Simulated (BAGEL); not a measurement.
# A workflow on singlet [Si2NH6]+

We compute the energy (singlet [Si2NH6]+, HF/cc-pVDZ), then a single-point energy (doublet Si2NH6, NEVPT2(3,3)/cc-pVDZ), then the energy (doublet Si2NH6, CASPT2(3,3)/cc-pVDZ) of H6NSi2. 

The results are computed with BAGEL 1.2.2.

### 1 Starting point

The species is [Si2NH6]+ (9 atoms), meant as a singlet with charge +1. SMILES of the parent species: `N[SiH][SiH3]`. The N1–H4 distance was set to 1.360 Å, away from the relaxed value. That shape belongs to the parent species and isn't relaxed for this state.

Bond lengths: N1–Si2 1.725 Å, Si2–Si3 2.338 Å, N1–H5 1.007 Å, Si2–H6 1.494 Å, Si3–H7 1.491 Å, Si3–H8 1.490 Å, Si3–H9 1.488 Å. Angles: N1–Si2–Si3 110.8°, N1–Si2–H6 105.7°, Si3–Si2–H6 112.7°, Si2–N1–H5 120.5°, Si2–Si3–H7 114.8°, Si2–Si3–H8 108.4°, Si2–Si3–H9 108.6°, H7–Si3–H8 107.8°, H7–Si3–H9 108.7°, H8–Si3–H9 108.3°. A long bond or contact: N1–H4 1.360 Å.

### 2 A single-point energy at HF/cc-pVDZ (density fitting with svp-jkfit) (run 1)

hf.json reads:

```json
{ "bagel" : [

{
  "title" : "molecule",
  "basis" : "cc-pvdz.json",
  "df_basis" : "svp-jkfit",
  "geometry" : [
    { "atom" : "N", "xyz" : [    -1.14383988,     2.08424508,    -2.39912448 ] },
    { "atom" : "Si", "xyz" : [    -0.41157101,     2.20103016,     0.77599336 ] },
    { "atom" : "Si", "xyz" : [     1.55450005,    -1.53892682,     2.06781014 ] },
    { "atom" : "H", "xyz" : [    -2.56379143,     0.16988638,    -3.35936613 ] },
    { "atom" : "H", "xyz" : [    -1.37211880,     3.68862256,    -3.39822268 ] },
    { "atom" : "H", "xyz" : [     1.24042757,     4.46870151,     1.09592399 ] },
    { "atom" : "H", "xyz" : [     4.03136408,    -2.06219198,     0.82947261 ] },
    { "atom" : "H", "xyz" : [    -0.16552867,    -3.69321460,     1.49579004 ] },
    { "atom" : "H", "xyz" : [     1.94283877,    -1.43480291,     4.85099877 ] }
  ]
},

{ "title" : "hf", "charge" : 1 },

{ "title" : "print", "file" : "orbitals.molden", "orbitals" : "true" }

]}
```

The basis set cc-pVDZ is read from a file made from the Basis Set Exchange's data (not shown).

On the command line:

```sh
$ BAGEL_NUM_THREADS=1 BAGEL hf.json > hf.out
```

What it wrote:

```text
* using 1 threads per process

  ===============================================================
  ===============================================================

  *** Geometry ***

  { "atom" : "N", "xyz" : [     -1.143840,      2.084245,     -2.399124 ] },
  { "atom" : "Si", "xyz" : [     -0.411571,      2.201030,      0.775993 ] },
  { "atom" : "Si", "xyz" : [      1.554500,     -1.538927,      2.067810 ] },
  { "atom" : "H", "xyz" : [     -2.563791,      0.169886,     -3.359366 ] },
  { "atom" : "H", "xyz" : [     -1.372119,      3.688623,     -3.398223 ] },
  { "atom" : "H", "xyz" : [      1.240428,      4.468702,      1.095924 ] },
  { "atom" : "H", "xyz" : [      4.031364,     -2.062192,      0.829473 ] },
  { "atom" : "H", "xyz" : [     -0.165529,     -3.693215,      1.495790 ] },
  { "atom" : "H", "xyz" : [      1.942839,     -1.434803,      4.850999 ] },

  Number of auxiliary basis functions:      441

  Since a DF basis is specified, we compute 2- and 3-index integrals:
    o Being stored without compression. Storage requirement is 0.023 GB

  Number of basis functions:       80
  Number of electrons      :       41

    * METHOD: MOLECULE                             0.19

  *** RHF ***

  === Nuclear Repulsion ===
   141.5154212089

      * DIIS with orbital gradients will be used.

  === RHF iteration (cc-pvdz.json) ===
      0       -635.29263000          0.01524751           0.05
      1       -635.38575232          0.01338963           0.04
      2       -635.47189171          0.00172798           0.04
      3       -635.47461862          0.00032182           0.04
      4       -635.47471582          0.00009283           0.04
      5       -635.47472698          0.00002917           0.04
      6       -635.47472845          0.00000943           0.04
      7       -635.47472862          0.00000325           0.04
      8       -635.47472865          0.00000101           0.04
      9       -635.47472865          0.00000045           0.04
     10       -635.47472865          0.00000013           0.04
     11       -635.47472865          0.00000005           0.04
     12       -635.47472865          0.00000001           0.04
     13       -635.47472865          0.00000001           0.04
    * SCF iteration converged.

    * Permanent dipole moment:
           (    1.023760,    -0.819786,     0.407077) a.u.

    * METHOD: HF                                   0.73

    * METHOD: PRINT                                0.02

  ===============================================================
```

It took 1.1 s on 1 thread of Arm Neoverse V1, shared host; peak memory 0.15 GiB.

### 3 Doublet neutral Si2NH6: the energy at NEVPT2(3,3)/cc-pVDZ (density fitting with svp-jkfit) (run 2)

input.json reads:

```json
{ "bagel" : [

{
  "title" : "molecule",
  "basis" : "cc-pvdz.json",
  "df_basis" : "svp-jkfit",
  "geometry" : [
    { "atom" : "N", "xyz" : [    -1.14383988,     2.08424508,    -2.39912448 ] },
    { "atom" : "Si", "xyz" : [    -0.41157101,     2.20103016,     0.77599336 ] },
    { "atom" : "Si", "xyz" : [     1.55450005,    -1.53892682,     2.06781014 ] },
    { "atom" : "H", "xyz" : [    -2.56379143,     0.16988638,    -3.35936613 ] },
    { "atom" : "H", "xyz" : [    -1.37211880,     3.68862256,    -3.39822268 ] },
    { "atom" : "H", "xyz" : [     1.24042757,     4.46870151,     1.09592399 ] },
    { "atom" : "H", "xyz" : [     4.03136408,    -2.06219198,     0.82947261 ] },
    { "atom" : "H", "xyz" : [    -0.16552867,    -3.69321460,     1.49579004 ] },
    { "atom" : "H", "xyz" : [     1.94283877,    -1.43480291,     4.85099877 ] }
  ]
},

{
  "title" : "hf",
  "charge" : 1
},

{
  "title" : "casscf",
  "nstate" : 1,
  "nact" : 3,
  "nclosed" : 19,
  "nspin" : 1,
  "active" : [15, 21, 22],
  "maxiter" : 200,
  "natocc" : true
},

{
  "title" : "nevpt2",
  "nstate" : 1,
  "nact" : 3,
  "nclosed" : 19,
  "nspin" : 1,
  "active" : [15, 21, 22],
  "maxiter" : 200,
  "natocc" : true,
  "ncore" : 11
},

{
  "title" : "print",
  "file" : "orbitals.molden",
  "orbitals" : true
}

]}
```

The basis set cc-pVDZ is read from a file made from the Basis Set Exchange's data (not shown).

On the command line:

```sh
$ BAGEL_NUM_THREADS=1 BAGEL input.json > input.out
```

What it wrote:

```text
* using 1 threads per process

  ===============================================================
  ===============================================================

  *** Geometry ***

  { "atom" : "N", "xyz" : [     -1.143840,      2.084245,     -2.399124 ] },
  { "atom" : "Si", "xyz" : [     -0.411571,      2.201030,      0.775993 ] },
  { "atom" : "Si", "xyz" : [      1.554500,     -1.538927,      2.067810 ] },
[... 5 lines of this table left out ...]
  { "atom" : "H", "xyz" : [      1.942839,     -1.434803,      4.850999 ] },

  Number of auxiliary basis functions:      441

  Since a DF basis is specified, we compute 2- and 3-index integrals:
    o Being stored without compression. Storage requirement is 0.023 GB

[... 18 lines left out ...]
    * SCF iteration converged.
[... 1 line left out ...]
    * Permanent dipole moment:
[... 28 lines left out ...]
    * Second-order optimization converged. *
[... 5 lines left out ...]
      0  0      -635.71942424     6.11e-02      0.00
      1  0      -635.75067643     3.20e-03      0.00
      2  0      -635.75080625     2.95e-04      0.00
[... 4 lines of this table left out ...]
      7  0 *    -635.75080775     1.48e-15      0.00

     * ci vector, state   0, <S^2> = 0.7500
       2a.     0.9856340081
       .a2     0.1684405731

    * METHOD: CASSCF                               3.58

    * freezing 11 orbitals

  === DF-NEVPT2 calculation ===

    * 3-index integral transformation done
    * assembly done

      NEVPT2 correlation energy:   -0.3418132241      0.13

          (+0)     -0.2376801285
          (+0)'    -0.0286531054
          (+1)     -0.0162444759
          (+1)'    -0.0010875579
          (+2)     -0.0005161021
          (-1)     -0.0497572244
          (-1)'    -0.0009610754
          (-2)     -0.0069135546

      NEVPT2 total energy:       -636.0926209771

    * METHOD: NEVPT2                               0.22

    * METHOD: PRINT                                0.02

  ===============================================================
```

Run time: 5.1 s. Hardware: 1 thread of Arm Neoverse V1, shared host; peak memory 0.15 GiB.

### 4 Doublet neutral Si2NH6: the energy at CASPT2(3,3)/cc-pVDZ (density fitting with svp-jkfit) (run 3)

caspt2.json reads:

```json
{ "bagel" : [

{
  "title" : "molecule",
  "basis" : "cc-pvdz.json",
  "df_basis" : "svp-jkfit",
  "angstrom" : "false",
  "geometry" : [
    { "atom" : "N", "xyz" : [    -1.14383988,     2.08424508,    -2.39912448 ] },
    { "atom" : "Si", "xyz" : [    -0.41157101,     2.20103016,     0.77599336 ] },
    { "atom" : "Si", "xyz" : [     1.55450005,    -1.53892682,     2.06781014 ] },
    { "atom" : "H", "xyz" : [    -2.56379143,     0.16988638,    -3.35936613 ] },
    { "atom" : "H", "xyz" : [    -1.37211880,     3.68862256,    -3.39822268 ] },
    { "atom" : "H", "xyz" : [     1.24042757,     4.46870151,     1.09592399 ] },
    { "atom" : "H", "xyz" : [     4.03136408,    -2.06219198,     0.82947261 ] },
    { "atom" : "H", "xyz" : [    -0.16552867,    -3.69321460,     1.49579004 ] },
    { "atom" : "H", "xyz" : [     1.94283877,    -1.43480291,     4.85099877 ] }
  ]
},

{
  "title" : "hf",
  "charge" : 1
},

{
  "title" : "casscf",
  "nstate" : 1,
  "nact" : 3,
  "nclosed" : 19,
  "nspin" : 1,
  "active" : [15, 21, 22],
  "maxiter" : 200,
  "natocc" : "true"
},

{
  "title" : "print",
  "file" : "orbitals.molden",
  "orbitals" : "true"
},

{
  "title" : "smith",
  "method" : "caspt2",
  "ms" : "true",
  "xms" : "true",
  "sssr" : "true",
  "shift" : 0.2,
  "shift_imag" : "true",
  "ncore" : 11
}

]}
```

The basis set cc-pVDZ is read from a file made from the Basis Set Exchange's data (not shown).

On the command line:

```sh
$ BAGEL_NUM_THREADS=1 BAGEL caspt2.json > caspt2.out
```

What it wrote:

```text
* using 1 threads per process

  ===============================================================
  ===============================================================

  *** Geometry ***

  { "atom" : "N", "xyz" : [     -1.143840,      2.084245,     -2.399124 ] },
  { "atom" : "Si", "xyz" : [     -0.411571,      2.201030,      0.775993 ] },
  { "atom" : "Si", "xyz" : [      1.554500,     -1.538927,      2.067810 ] },
[... 5 lines of this table left out ...]
  { "atom" : "H", "xyz" : [      1.942839,     -1.434803,      4.850999 ] },

  Number of auxiliary basis functions:      441

  Since a DF basis is specified, we compute 2- and 3-index integrals:
    o Being stored without compression. Storage requirement is 0.023 GB

[... 18 lines left out ...]
    * SCF iteration converged.
[... 1 line left out ...]
    * Permanent dipole moment:
[... 28 lines left out ...]
    * Second-order optimization converged. *
[... 11 lines left out ...]
     * ci vector, state   0, <S^2> = 0.7500
[... 16 lines left out ...]
    * Zeroth order energy : state  0       -1.1790227793
[... 4 lines left out ...]
       #      aibj      arbs      arbi      airj      risj      airs      arst      rist         Etot      error   time
[... 2 lines left out ...]
       0  -0.23685  -0.00831  -0.05245  -0.01773  -0.00068  -0.02624  -0.00097  -0.00101   -0.3442619  0.0019123   0.05
       1  -0.23702  -0.00837  -0.05262  -0.01785  -0.00073  -0.02673  -0.00100  -0.00107   -0.3453943  0.0003081   0.04
       2  -0.23703  -0.00837  -0.05260  -0.01786  -0.00073  -0.02676  -0.00100  -0.00108   -0.3454328  0.0000676   0.04
       3  -0.23703  -0.00837  -0.05260  -0.01786  -0.00074  -0.02676  -0.00100  -0.00108   -0.3454343  0.0000141   0.05
       4  -0.23703  -0.00837  -0.05260  -0.01786  -0.00074  -0.02676  -0.00100  -0.00108   -0.3454344  0.0000031   0.05
       5  -0.23703  -0.00837  -0.05260  -0.01786  -0.00074  -0.02676  -0.00100  -0.00108   -0.3454344  0.0000007   0.05

      ------------------------------------------------------------------------------------------------------------------

    * CASPT2 energy : state  0     -636.0990987159
        w/o shift correction       -636.0962421129
        reference weight              0.8752728524

    * METHOD: SMITH                                0.42

  ===============================================================
```

Run time: 5.1 s. Hardware: 1 thread of Arm Neoverse V1, shared host; peak memory 0.15 GiB.

### 5 Results

| quantity | value |
| --- | --- |
| run 1, HF/cc-pVDZ: total energy | -635.47473 Eh |
| run 1, HF/cc-pVDZ: HOMO energy | -16.92 eV |
| run 1, HF/cc-pVDZ: LUMO energy | -5.73 eV |
| run 1, HF/cc-pVDZ: HOMO–LUMO gap | 11.19 eV |
| doublet neutral Si2NH6, run 2: total energy | -636.09262 Eh |
| doublet neutral Si2NH6, run 3: total energy | -636.09910 Eh |
